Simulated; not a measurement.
# Redistribution: C5H12 + C2H7N → C4H11N + C3H8

Species: C5H12 (pentane) `CCCCC`, singlet; C2H7N `CCN`, singlet; C4H11N (butylamine) `CCCCN`, singlet; C3H8 (propane) `CCC`, singlet. The partners trade CH3 for NH2; both sit on C, so the bond types are kept.

Shapes, held fixed at every level: PBE0-D4/def2-TZVP. Flexible molecules stand in one conformer, not always the lowest. Programs: an electronic-structure code. Electronic energies: no zero-point or thermal term.

Estimate ΔE of this reaction.

The highest level, CCSD(T)/CBS estimate, gives ΔE = +0.1 kJ/mol; the levels span -1.3 to +1.0. That is about zero within the method's error. They disagree on the sign: 4 of 7 are positive. The column of differences is taken from that level and isn't an error. No measured value is set beside it here. The CBS estimate extrapolates MP2 from def2-TZVPP and def2-QZVPP and adds CCSD(T) − MP2 in the triple-zeta set, cores frozen.

```json
{"level": "HF/def2-TZVPP", "kind": "Hartree–Fock", "ΔE (kJ/mol)": "+1.0", "less CCSD(T)/CBS estimate": "+0.9"}
{"level": "PBE-D4/def2-TZVPP", "kind": "GGA", "ΔE (kJ/mol)": "+0.3", "less CCSD(T)/CBS estimate": "+0.2"}
{"level": "wB97X-V/def2-TZVPP", "kind": "range-separated hybrid", "ΔE (kJ/mol)": "-0.6", "less CCSD(T)/CBS estimate": "-0.7"}
{"level": "B2PLYP/def2-TZVPP", "kind": "double hybrid", "ΔE (kJ/mol)": "+0.2", "less CCSD(T)/CBS estimate": "+0.1"}
{"level": "MP2/def2-TZVPP", "kind": "perturbation theory", "ΔE (kJ/mol)": "-1.3", "less CCSD(T)/CBS estimate": "-1.4"}
{"level": "CCSD(T)/def2-TZVPP", "kind": "coupled cluster or CI", "ΔE (kJ/mol)": "-0.6", "less CCSD(T)/CBS estimate": "-0.7"}
{"level": "CCSD(T)/CBS estimate", "kind": "coupled cluster or CI", "ΔE (kJ/mol)": "+0.1", "less CCSD(T)/CBS estimate": "0.0"}
```

Time and hardware: 18 of the runs behind this (inputs of 10 to 17 atoms) took 1.2 s to 4.1 min of wall time each (median 7 s), on 2 to 4 threads of AMD EPYC 7R13 or Intel Xeon 6975P-C (where recorded), plus one NVIDIA H100 GPU for 4 of the runs. Some hosts and some GPUs were shared, so the times are rough. The program was a development build.
